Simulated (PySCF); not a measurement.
# Shapes and spin states of [C4]+

Level of theory: PySCF, PBE0, basis C def2-TZVP (no relativity, density fitting).

Relaxations began from a few typed shapes and spin states; open shells are unrestricted. The search is not exhaustive: other isomers or separated fragments can lie lower, and high-lying points may rest on an excited occupation.

**Question.** Which is the lowest minimum found?
A. doublet D2h: C–C 1.430 Å (×4), C–C 1.655 Å; C–C–C 54.6° (×4), C–C–C 70.7° (×2), C–C–C 109.3° (×2)
B. quartet D2h: C–C 1.378 Å (×4), C–C 1.511 Å; C–C–C 56.8° (×4), C–C–C 66.5° (×2), C–C–C 113.5° (×2)
C. quartet D4h: C–C 1.405 Å (×4), C–C 1.987 Å (×2); C–C–C 45.0° (×8), C–C–C 90.0° (×4)
D. quartet D2d: C–C 1.387 Å (×4), C–C 1.862 Å (×2); C–C–C 47.8° (×8), C–C–C 84.4° (×4)
E. broken-symmetry Ms = 1/2 (⟨S²⟩ 1.80) C2v: C–C 1.400 Å (×4), C–C 1.802 Å, C–C 1.946 Å; C–C–C 46.0° (×4), C–C–C 49.9° (×4), C–C–C 80.2° (×2), C–C–C 88.1° (×2)
F. doublet C2v: C–C 1.366 Å (×2), C–C 1.494 Å (×2), C–C 1.581 Å; C–C–C 54.6° (×2), C–C–C 58.1° (×2), C–C–C 63.9°, C–C–C 70.7°, C–C–C 112.7° (×2)
G. doublet (⟨S²⟩ 1.06) Cs: C–C 1.359 Å (×2), C–C 1.482 Å (×2), C–C 1.565 Å; C–C–C 54.9° (×2), C–C–C 58.1° (×2), C–C–C 63.7°, C–C–C 70.3°, C–C–C 112.7° (×2)

**Answer.** G. The others lie at 4.8 (doublet C2v), 5.3 (quartet D2h), 8.9 (doublet D2h, a saddle point), 46.8 (quartet D2d), 99.6 (broken-symmetry Ms = 1/2 C2v), 161.0 (quartet D4h, a saddle point) kJ/mol above it.

For the lowest minimum: the determinant is spin-contaminated (⟨S²⟩ = 1.06, pure value 0.75).

Time and hardware: 7 timed runs behind this (inputs of 4 atoms) took 20 to 58 s of wall time each (median 40 s), on 4 threads of various Arm Neoverse and Intel Xeon processors. The hosts were shared, so the times are rough.
